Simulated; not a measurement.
Results of r²SCAN (plane waves, PAW) for cubic perovskite SrTiO₃ (cubic form, which distorts at low temperature).

Settings: plane-wave cutoff 600 eV, 6×6×6 k mesh, finite displacements, no spin polarisation, scalar-relativistic PAW data made under PBE.

Computed at the level's own relaxed cell.

Harmonic phonon frequencies (cm⁻¹; i marks an imaginary mode; at Γ without the LO shift):

```tsv
q point	frequencies
Γ	95i 95i 95i 0 0 0 161 161 161 248 248 248 535 535 535
```

Imaginary modes appear, so the structure is dynamically unstable at this level.

Note: the relaxation could not lower the start's symmetry, so the cell can be a saddle point above a distorted one; the run finds an imaginary mode (95i cm⁻¹), so the cell is a saddle point at this level.
